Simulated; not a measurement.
# triplet H3O+ at 6 levels

Aim: a comparison of 6 runs (U-wB97M-V/3-21G, UB2PLYP/6-31G, USVWN5/3-21G, RPA@PBE/6-31G, UCCSDT(Q)/6-31G, UCCSDT/3-21G) of triplet H3O+. 

The calculation is run with an electronic-structure code.

## Step 1: Starting point

The species is H3O+ (4 atoms), meant as a triplet with charge +1. As SMILES of the parent species, `[OH3+]`. The shape is that of a GFN2-xTB optimisation. That shape belongs to the parent species and isn't relaxed for this state.

Bond lengths: O1–H2 0.983 Å, O1–H3 0.983 Å, O1–H4 0.984 Å. Angles: H2–O1–H3 112.0°, H2–O1–H4 112.0°, H3–O1–H4 112.0°.

## Step 2: The energy at U-wB97M-V/3-21G (run 1)

File input.yaml:

```yaml
crystal:
  periodic: [false, false, false]
  atoms:
    - {symbol: O, position_ang: [0.196050, -0.061020, -0.056900]}
    - {symbol: H, position_ang: [0.214230, 0.919440, 0.016470]}
    - {symbol: H, position_ang: [-0.413410, -0.366620, -0.765680]}
    - {symbol: H, position_ang: [0.003130, -0.491800, 0.806120]}
basis:
  gaussian:
    orbitals: 3-21G.json
accuracy: high
total_charge: 1
magnetization:
  spin_polarized: true
  initial_magnetization: 2
hamiltonian:
  xc: {name: wB97M-V}
```

The basis set 3-21G is read from a file made from the Basis Set Exchange's data (not shown).

On the command line:

```
dft run input.yaml --threads 1 --pin off --max-ram 2610MiB --events-out events.jsonl --progress --plain --runs-dir runs
```

What it wrote:

```text
Warning: RAYON_NUM_THREADS=1 ignored (pool sized by the plan → 1); use --threads N
Functional definition: wB97M-V
  name "wB97M-V"
  parameter omega = 0.3/bohr
  parameter cx = 0.15
  parameter cx01 = 1.007
  parameter cx10 = 0.259
  parameter css00 = 0.443
  parameter css04 = -1.437
  parameter css10 = -4.535
  parameter css20 = -3.390
  parameter css43 = 4.278
  parameter cos00 = 1.000
  parameter cos10 = 1.358
  parameter cos20 = 2.924
  parameter cos21 = -8.812
  parameter cos60 = -1.390
  parameter cos61 = 9.142
  parameter b = 6.0
  parameter c = 0.01
  gx(w, u) = 1 - cx + cx01*u + cx10*w
  gss(w, u) = css00 + css04*u^4 + css10*w + css20*w^2 + css43*w^4*u^3
  gos(w, u) = cos00 + cos10*w + (cos20 + cos21*u)*w^2 + (cos60 + cos61*u)*w^6
  exchange = spin_sum(e_x_unif_sr(omega)*gx(b97_w, b97_u_x)) + cx*exact_x_sr(omega) + exact_x_lr(omega)
  correlation = spin_sum(e_c_pw_mod_same_spin*gss(b97_w, b97_u_same))
      + integral(e_c_pw_mod_opposite_spin*gos(b97_w_opposite, b97_u_opposite)) + vv10(b, c)
233 factors; integrals over basis functions are off by at most 3.4e-9 eV
103 factors; integrals over basis functions are off by at most 2.1e-9 eV
mean field evaluation 1: about -2061.4203 eV, gradient 2.7e1 eV
mean field evaluation 2: about -2062.4998 eV, gradient 1.9e1 eV
mean field evaluation 4: about -2063.5061 eV, gradient 3.8e-1 eV
mean field evaluation 8: about -2063.5007 eV, gradient 1.8e-2 eV
mean field evaluation 16: about -2063.5007 eV, gradient 3.0e-6 eV
mean field -2063.50070320 eV, -75.8322521516 hartree, gradient 1.9e-8 eV, S^2 2.000298; 0 other end points of the search recorded, 0 dependent functions left out
reference -2063.50070486 eV, -75.8322522127 hartree; 6, 4 occupied and 9, 11 virtual orbitals, 233 factors
Total energy: -2063.50070486 eV, -75.8322522127 hartree
```

It took 2.6 s on 1 thread of AMD EPYC 9R45 (Zen 5), shared host; peak memory 0.31 GiB.

## Step 3: The energy at UB2PLYP/6-31G (run 2)

File in.yaml:

```yaml
basis:
  gaussian:
    orbitals: 6-31G
crystal:
  periodic: [false, false, false]
  atoms:
    - {symbol: O, position_ang: [0.196050, -0.061020, -0.056900]}
    - {symbol: H, position_ang: [0.214230, 0.919440, 0.016470]}
    - {symbol: H, position_ang: [-0.413410, -0.366620, -0.765680]}
    - {symbol: H, position_ang: [0.003130, -0.491800, 0.806120]}
hamiltonian:
  xc: {name: B2PLYP}
total_charge: 1
correlation:
  frozen_orbitals: {H: 0, O: 1}
magnetization:
  spin_polarized: true
  initial_magnetization: 2
accuracy: high
```

On the command line:

```
dft run in.yaml --threads 1 --pin off --max-ram 2610MiB --events-out events.jsonl --progress --plain --runs-dir runs
```

What it wrote, cut to the lines that bear on the results:

```text
Warning: RAYON_NUM_THREADS=1 ignored (pool sized by the plan → 1); use --threads N
Functional definition: B2PLYP
  name "B2PLYP"
[...]
283 factors; integrals over basis functions are off by at most 2.8e-9 eV
[...]
mean field -2071.92611502 eV, -76.1418803250 hartree, gradient 3.2e-8 eV, S^2 2.000729; 0 other end points of the search recorded, 0 dependent functions left out
1 core orbitals not correlated: weight in the atoms' cores, before any rotation towards them, 1.000 or more for the frozen orbitals, at most 0.000 for the correlated occupied ones
reference -2071.92613099 eV, -76.1418809120 hartree; 5, 3 occupied and 9, 11 virtual orbitals, 283 factors
second order -3.34298374 eV of doubles, -0.00000000 eV of singles
Total energy: -2072.82873660 eV, -76.1750510564 hartree
```

Run time: 0.34 s. Hardware: 1 thread of AMD EPYC 9R45 (Zen 5), shared host.

Runs 3 to 5 aren't shown in full; the table further down has their settings and results.

## Step 4: The energy at UCCSDT/3-21G (run 6)

File job.yaml:

```yaml
basis:
  gaussian: {orbitals: 3-21G.json}
crystal:
  periodic: [false, false, false]
  atoms:
    - {symbol: O, position_ang: [0.196050, -0.061020, -0.056900]}
    - {symbol: H, position_ang: [0.214230, 0.919440, 0.016470]}
    - {symbol: H, position_ang: [-0.413410, -0.366620, -0.765680]}
    - {symbol: H, position_ang: [0.003130, -0.491800, 0.806120]}
total_charge: 1
magnetization: {spin_polarized: true, initial_magnetization: 2}
correlation: {method: ccsdt, frozen_orbitals: {H: 0, O: 1}}
accuracy: high
scf: {omitted_lower_state_checks: [cluster_reference, increment]}
```

The basis set 3-21G is read from a file made from the Basis Set Exchange's data (not shown).

On the command line:

```
dft run job.yaml --threads 1 --pin off --max-ram 2610MiB --events-out events.jsonl --progress --plain --runs-dir runs
```

What it wrote:

```text
Warning: RAYON_NUM_THREADS=1 ignored (pool sized by the plan → 1); use --threads N
[... 11 lines left out ...]
1 core orbitals not correlated: weight in the atoms' cores, before any rotation towards them, 1.000 or more for the frozen orbitals, at most 0.000 for the correlated occupied ones
[... 26 lines left out ...]
Total energy: -2057.41031760 eV, -75.6084346089 hartree
Checks for a lower state left out: cluster_reference, increment
```

Wall time 0.26 s (1 thread of AMD EPYC 9R45 (Zen 5), shared host).

## Step 5: All runs side by side

```
run            level  frozen core orbitals  energy (Eh)   ⟨S²⟩  wall time
  1  U-wB97M-V/3-21G                     –   -75.832252  2.000      2.6 s
  2    UB2PLYP/6-31G                     1   -76.175051  2.001     0.34 s
  3     USVWN5/3-21G                     –   -75.303513  2.000     0.18 s
  4    RPA@PBE/6-31G                     1   -76.068004  2.000     0.34 s
  5  UCCSDT(Q)/6-31G                     1   -75.999763  2.002     0.34 s
  6     UCCSDT/3-21G                     1   -75.608435  2.001     0.26 s
```

## Step 6: Summary of results

| quantity | value |
| --- | --- |
| run 6: total energy | -75.60843 Eh |
| run 6: correlation energy (1 core orbital frozen) | -119.5 mEh |
| run 6: ⟨S²⟩ of the reference determinant | 2.001 |
| run 6: T1 diagnostic | 0.007 |

Totals of different functionals can't be ranked against each other. All runs together took 4.1 s, the longest 2.6 s.
